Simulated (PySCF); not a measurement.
Gas-phase reaction: 2 HCN + 4 C4H10 (n-butane) = 2 (CH3)3N + 3 C4H8 (1-butene)

Computed with PySCF (xtb for GFN2) and rigid-rotor harmonic-oscillator thermochemistry at 1 bar. S°(298 K) at PBE0/def2-TZVP differs from the NASA 1993 table for C4H10 (n-butane) (-9 J/mol/K), C4H8 (1-butene) (-15 J/mol/K); whether the harmonic model or the table's entry is off was not settled. † marks an energy on the PBE0/def2-TZVP geometry and frequencies; other levels use their own. CCSD(T) freezes the core. All species are closed-shell singlets. B3LYP is the form with VWN-RPA correlation. CCSD(T) isn't extrapolated to the basis-set limit. The harmonic model lacks anharmonicity and excited electronic states, which grow with temperature; levels with a mode under 35 cm⁻¹ are left out. Internal rotation in C4H10 (n-butane), (CH3)3N, C4H8 (1-butene) is treated as a harmonic vibration of one conformer, which makes the entropy rough.

ΔH° and ΔS° at 298 K: B3LYP/def2-TZVP† 185 kJ, -150 J/K; CCSD(T)/def2-SVP† 230 kJ, -150 J/K; GFN2-xTB 4 kJ, -140 J/K; ωB97M-V/def2-TZVP† 185 kJ, -150 J/K.

Problem. With the heat capacities included, give log10 K (1 bar) at 600, 1000, 1200, 1600, 2500 K from B3LYP/def2-TZVP†, CCSD(T)/def2-SVP†, GFN2-xTB, ωB97M-V/def2-TZVP†.

Solution. 
```json
[
 {"T (K)": "600", "B3LYP/def2-TZVP†": "-24.0", "CCSD(T)/def2-SVP†": "-27.9", "GFN2-xTB": "-7.7", "ωB97M-V/def2-TZVP†": "-24.0"},
 {"T (K)": "1000", "B3LYP/def2-TZVP†": "-17.6", "CCSD(T)/def2-SVP†": "-19.9", "GFN2-xTB": "-7.4", "ωB97M-V/def2-TZVP†": "-17.6"},
 {"T (K)": "1200", "B3LYP/def2-TZVP†": "-16.0", "CCSD(T)/def2-SVP†": "-17.9", "GFN2-xTB": "-7.3", "ωB97M-V/def2-TZVP†": "-16.0"},
 {"T (K)": "1600", "B3LYP/def2-TZVP†": "-13.9", "CCSD(T)/def2-SVP†": "-15.4", "GFN2-xTB": "-7.1", "ωB97M-V/def2-TZVP†": "-14.0"},
 {"T (K)": "2500", "B3LYP/def2-TZVP†": "-11.7", "CCSD(T)/def2-SVP†": "-12.6", "GFN2-xTB": "-6.9", "ωB97M-V/def2-TZVP†": "-11.7"}
]
```
